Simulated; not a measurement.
Input (RI-MP2/cc-pVQZ):
A basis named .json is the Basis Set Exchange file of that set.

Input:
```yaml
crystal:
  periodic: [false, false, false]
  atoms:
    - {symbol: C, position_ang: [-0.00009993, -0.00095442, 0.31517980]}
    - {symbol: C, position_ang: [-0.01085219, -0.76561157, -0.93063144]}
    - {symbol: C, position_ang: [0.01144086, 0.77123367, -0.92597056]}
    - {symbol: C, position_ang: [-0.00051703, -0.00493794, 1.63067274]}
    - {symbol: H, position_ang: [-0.92882004, -1.25538122, -1.23503907]}
    - {symbol: H, position_ang: [0.89268877, -1.28180502, -1.23454154]}
    - {symbol: H, position_ang: [0.92960062, 1.26283615, -1.22682425]}
    - {symbol: H, position_ang: [-0.89190819, 1.28925995, -1.22732177]}
    - {symbol: H, position_ang: [-0.01412041, -0.93212254, 2.19130493]}
    - {symbol: H, position_ang: [0.01272905, 0.91883428, 2.19691844]}
basis:
  gaussian:
    orbitals: cc-pVQZ
    fitting: {mean_field: def2-universal-jkfit, correlation: cc-pVQZ-RIFIT.json}
magnetization: {spin_polarized: false}
correlation: {method: mp2, electrons: outside_noble_gas}
```

Output:

```
Functional definition: HF
integrals: 0.54 GiB planned
408 factors; integrals over basis functions are off by at most 3.7e0 eV
mean field: 1.26 GiB planned
mean field evaluation 1: about -4213.4444 eV, gradient 3.3e1 eV
mean field evaluation 2: about -4216.0159 eV, gradient 1.3e1 eV
mean field evaluation 4: about -4216.4635 eV, gradient 1.1e0 eV
mean field evaluation 8: about -4216.4676 eV, gradient 1.5e-6 eV
mean field -4216.46757274 eV, -154.9523252738 hartree, gradient 1.5e-6 eV, S^2 0.000000; 0 other end points of the search recorded, 0 dependent functions left out
4 core orbitals not correlated
858 factors; their error is unknown
reference -4216.46757274 eV, -154.9523252738 hartree; 11, 11 occupied and 385, 385 virtual orbitals, 858 factors
second order -18.97844684 eV of doubles, -0.00000000 eV of singles
Total energy: -4235.44601958 eV, -155.6497703310 hartree
```
